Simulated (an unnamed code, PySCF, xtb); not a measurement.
Breaking the Si1–H2 bond in SiH4 (SMILES [SiH4]) (multiplicity 1 held, fragments rigid). Energies count from the point at 1.480 Å.
Geometry at that point (charge 0, multiplicity 1):
```json
[
 {"atom": "Si", "x (Å)": "0.0000", "y (Å)": "0.0000", "z (Å)": "0.0000"},
 {"atom": "H", "x (Å)": "-0.1836", "y (Å)": "-1.1463", "z (Å)": "-0.9184"},
 {"atom": "H", "x (Å)": "-0.7386", "y (Å)": "1.1725", "z (Å)": "-0.5205"},
 {"atom": "H", "x (Å)": "1.4402", "y (Å)": "0.3279", "z (Å)": "0.0981"},
 {"atom": "H", "x (Å)": "-0.5179", "y (Å)": "-0.3540", "z (Å)": "1.3408"}
]
```

Restricted levels (R-, RO-) in cc, def2 and unpolarised 6-31G sets keep to the state of the molecule at rest. U- levels take the lowest unrestricted solution at each point, which mixes spins at long bonds. Active spaces are followed from a long bond inwards. Levels need not reach the same state.

Cores are frozen in the correlated methods. Rows in 3-21G, 6-31G* carry no dispersion term and start afresh at each structure (6-31G* with six Cartesian d functions).

The values were computed with the unnamed code with Gaussian orbitals; PySCF for 3-21G rows, 6-31G* rows; xtb for the GFN methods.  The GFN methods have no spin term and hold the electronic entropy of 300 K.

| level | energy at R = 4.737 Å (kcal/mol) |
|---|---|
| GFN2-xTB | 103.49 |
| R-HF/3-21G | 176.60 |
| R-HF/6-31G* | 178.50 |
| R-HF/cc-pV(T+d)Z | 172.03 |
| R-B3LYP/6-31G* | 133.53 |
| U-MP2/cc-pV(T+d)Z | ? |
| R-SCS-MP2/cc-pV(T+d)Z | ? |
| U-CCSD(T)/cc-pV(T+d)Z | 95.30 |
| FIC-MRCISD+Q on CASSCF(2,2)/cc-pV(T+d)Z | 95.24 |

Question: Some entries are withheld; supply them.

Answer: 
- U-MP2/cc-pV(T+d)Z, energy at R = 4.737 Å (kcal/mol): 92.83
- R-SCS-MP2/cc-pV(T+d)Z, energy at R = 4.737 Å (kcal/mol): 121.65

Doubts at one or more of the structures used: a restricted determinant that unrestricted orbitals would lower (R-HF/3-21G, R-HF/6-31G*, R-HF/cc-pV(T+d)Z, R-B3LYP/6-31G*, R-SCS-MP2/cc-pV(T+d)Z); a spin-contaminated determinant (U-MP2/cc-pV(T+d)Z, U-CCSD(T)/cc-pV(T+d)Z).
